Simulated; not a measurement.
Input file:

```yaml
crystal:
  periodic: [false, false, false]
  atoms:
    - {symbol: N, position_ang: [0.000000, 0.000000, 0.068943]}
    - {symbol: H, position_ang: [0.000000, 0.939731, -0.319354]}
    - {symbol: H, position_ang: [0.813831, -0.469865, -0.319354]}
    - {symbol: H, position_ang: [-0.813831, -0.469866, -0.319353]}
basis:
  gaussian: {orbitals: 6-31G}
magnetization: {spin_polarized: false}
correlation: {method: ccsdt_q, electrons: outside_noble_gas}
```

```sh
$ dft run in.yaml --threads 1 --pin off --events-out ev --progress --plain --max-ram 3020MiB --backend cpu
```

The program prints:

```
345 factors; integrals over basis functions are off by at most 2.0e-8 eV
mean field evaluation 1: about -1526.8132 eV, gradient 2.5e1 eV
mean field evaluation 2: about -1526.8103 eV, gradient 2.5e1 eV
mean field evaluation 4: about -1528.1989 eV, gradient 1.3e0 eV
mean field evaluation 8: about -1528.2047 eV, gradient 7.2e-4 eV
mean field evaluation 16: about -1528.2047 eV, gradient 1.6e-6 eV
mean field -1528.20472935 eV, -56.1604879492 hartree, gradient 1.6e-6 eV, S^2 0.000000; 0 other end points of the search recorded, 0 dependent functions left out
1 core orbitals not correlated: weight in the atoms' cores, before any rotation towards them, 1.000 or more for the frozen orbitals, at most 0.000 for the correlated occupied ones
reference -1528.20472935 eV, -56.1604879492 hartree; 4, 4 occupied and 10, 10 virtual orbitals, 345 factors
second order -3.16314780 eV of doubles, -0.00000000 eV of singles
cycle   1  -3.37614423 eV  change   -2.1e-1 eV  update   4.0e-2
cycle   2  -3.53614425 eV  change   -1.6e-1 eV  update   1.5e-2
cycle   3  -3.55658565 eV  change   -2.0e-2 eV  update   4.1e-3
cycle   4  -3.55715267 eV  change   -5.7e-4 eV  update   1.1e-3
cycle   5  -3.55730250 eV  change   -1.5e-4 eV  update   3.7e-4
cycle   6  -3.55726936 eV  change    3.3e-5 eV  update   1.5e-4
cycle   7  -3.55727144 eV  change   -2.1e-6 eV  update   4.4e-5
cycle   8  -3.55727480 eV  change   -3.4e-6 eV  update   1.2e-5
cycle   9  -3.55726899 eV  change    5.8e-6 eV  update   4.2e-6
cycle  10  -3.55726774 eV  change    1.2e-6 eV  update   8.7e-7
cycle  11  -3.55726742 eV  change    3.2e-7 eV  update   2.4e-7
perturbative correction -0.00815540 eV, -0.0002997053 hartree
Total energy: -1531.77015216 eV, -56.2915148209 hartree
```

For the same geometry and basis full CI lies 0.1 meV lower.

Ran on 1 thread of AMD EPYC 7R13, shared host: 0.37 s wall, 0.13 GiB peak host memory.
